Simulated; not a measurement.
Species: ClF, charge 0, singlet. ClF (SMILES FCl).
B3LYP-D3(BJ)/def2-TZVP minimum from the program:
```xyz
2

F      0.0000     0.0000    -1.0729
Cl     0.0000     0.0000     0.5680
```
Charge 0, spin multiplicity 1.

Quantity: enthalpy of formation at 298 K (by atomisation, with harmonic B3LYP-D3(BJ) thermal terms and the atoms' measured values of the G2/97 table; no spin-orbit terms), in kJ/mol. UHF or UKS for unpaired electrons; spin-orbit terms are left out. Correlated methods leave the cores frozen. Rows without X2C or -DK are non-relativistic. CBS(X,Y): correlation extrapolated as X^-3, Hartree-Fock from the larger set (Q,5: extrapolated as (X+1)exp(-9√X)). A bracket is a step between two methods taken in the basis named. Functionals run without relativity, which enters their misses. 'core' is core correlation in cc-pwCVTZ (1s frozen past Ne), 'X2C' scalar relativity in cc-pVTZ-DK, both at CCSD(T).

Measured: -13.3 kcal/mol, -55.7 kJ/mol (Active Thermochemical Tables 1.112 (ions: stationary electron), as tabulated in the package chemicals); atomic spin-orbit terms, which the calculations lack, would raise the computed values.

```json
[
 {"level": "HF/CBS(cc-pV(Q+d)Z,cc-pV(5+d)Z)", "program": "unnamed code", "enthalpy of formation at 298 K (kJ/mol)": "167.4", "error against that value": "223.1"},
 {"level": "r2SCAN/def2-TZVPD", "program": "unnamed code", "enthalpy of formation at 298 K (kJ/mol)": "-57.6", "error against that value": "-1.9"},
 {"level": "r2SCANh/def2-TZVPD", "program": "unnamed code", "enthalpy of formation at 298 K (kJ/mol)": "-42.4", "error against that value": "13.3"},
 {"level": "MP2/cc-pV(D+d)Z", "program": "unnamed code", "enthalpy of formation at 298 K (kJ/mol)": "-0.1", "error against that value": "55.6"},
 {"level": "MP2/CBS(cc-pV(T+d)Z,cc-pV(Q+d)Z)", "program": "unnamed code", "enthalpy of formation at 298 K (kJ/mol)": "-84.5", "error against that value": "-28.8"},
 {"level": "MP2/CBS(cc-pV(Q+d)Z,cc-pV(5+d)Z)", "program": "unnamed code", "enthalpy of formation at 298 K (kJ/mol)": "-87.4", "error against that value": "-31.7"},
 {"level": "CCSD(T)/cc-pV(D+d)Z", "program": "unnamed code", "enthalpy of formation at 298 K (kJ/mol)": "17.1", "error against that value": "72.8"},
 {"level": "CCSDT(Q)/cc-pV(D+d)Z", "program": "unnamed code", "enthalpy of formation at 298 K (kJ/mol)": "14.9", "error against that value": "70.6"},
 {"level": "CCSD(T)/CBS(cc-pV(Q+d)Z,cc-pV(5+d)Z) + [CCSDT(Q) - CCSD(T)]/cc-pV(T+d)Z + core + X2C", "program": "unnamed code", "enthalpy of formation at 298 K (kJ/mol)": "-61.7", "error against that value": "-6.0"},
 {"level": "CCSD(T)/CBS(cc-pV(Q+d)Z,cc-pV(5+d)Z) + [CCSDT(Q) - CCSD(T)]/cc-pV(Q+d)Z + [CCSDTQ - CCSDT(Q)]/cc-pV(D+d)Z + core + X2C", "program": "unnamed code", "enthalpy of formation at 298 K (kJ/mol)": "-61.4", "error against that value": "-5.7"}
]
```
